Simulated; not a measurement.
# CHAlP (quartet): trial inputs and their diagnosis

2 inputs are run for CHAlP (quartet) as typed; the log has to tell whether the result can be used and what must change.

Method: the settings change from run to run; program: unnamed code, Gaussian basis.

27 further runs of the same task are left out: 9 that didn't finish, 18 set aside as unsound or not needed.

## (1) The system

The geometry is a PBE0/def2-TZVP stationary point (not a proven minimum).

4 atoms, charge 0, spin multiplicity 4.

Atoms are counted from 1 here; the program's logs count them from 0.

Bond lengths: Al1–C2 1.894 Å, Al1–H4 1.592 Å, C2–P3 1.689 Å. Angles: C2–Al1–H4 121.6°, Al1–C2–P3 170.4°.

Geometry (Å):

```xyz
4
charge 0, multiplicity 4
Al    0.0000    0.4003    1.1162
C     0.0000    0.1812   -0.7654
P     0.0000    0.2689   -2.4525
H     0.0000   -0.8504    2.1016
```

## (2) Try 1

in.yaml reads:

```yaml
crystal:
  periodic: [false, false, false]
  atoms:
    - {symbol: Al, position_ang: [-0.000002, 0.400252, 1.116230]}
    - {symbol: C, position_ang: [0.000017, 0.181182, -0.765378]}
    - {symbol: P, position_ang: [-0.000003, 0.268919, -2.452491]}
    - {symbol: H, position_ang: [-0.000011, -0.850353, 2.101639]}
basis:
  gaussian: {orbitals: cc-pVDZ}
correlation: {method: sc_nevpt2, electrons: outside_noble_gas, active_space: {window: {electrons: 5, orbitals: 5}}}
scf: {lower_state_search: off}
magnetization: {spin_polarized: true, initial_magnetization: 3}
```

Launch:

```bash
$ dft run in.yaml --threads 1 --pin off --events-out ev --progress --plain --max-ram 2393MiB
```

Standard output:

```text
Error: invalid value for `correlation.active_space`: it starts from restricted Hartree–Fock orbitals; set hamiltonian.xc: hf without magnetization.spin_polarized
```

Run time: 0.03 s. Hardware: 1 thread of Arm Neoverse V2, shared host.

What is wrong: The run was refused. An active space is asked on unrestricted orbitals. To mend it, drop spin_polarized: true.

## (3) Try 2

in.yaml reads:

```yaml
crystal:
  periodic: [false, false, false]
  atoms:
    - {symbol: Al, position_ang: [-0.000002, 0.400252, 1.116230]}
    - {symbol: C, position_ang: [0.000017, 0.181182, -0.765378]}
    - {symbol: P, position_ang: [-0.000003, 0.268919, -2.452491]}
    - {symbol: H, position_ang: [-0.000011, -0.850353, 2.101639]}
basis:
  gaussian: {orbitals: STO-3G}
magnetization: {spin_polarized: false, initial_magnetization: 3}
correlation: {active_space: {window: {electrons: 5, orbitals: 5}, states: [{multiplicity: 4, weights: [1, 1]}], root: 5}}
```

Launched as before.

Standard output:

```text
Error: the active space averages no state 5, counted from zero
```

It took 0.03 s on 1 thread of Arm Neoverse V2, shared host.

**Diagnosis.** The run was refused. The root asked for lies beyond the states averaged. Cure: average more states or name a lower root.

## (4) Summary

```
try                level    ended                                               cause    time
  1  NEVPT2(5,5)/cc-pVDZ  refused   an active space is asked on unrestricted orbitals  0.03 s
  2   CASSCF(5,5)/STO-3G  refused  the root asked for lies beyond the states averaged  0.03 s
```

2 refused.
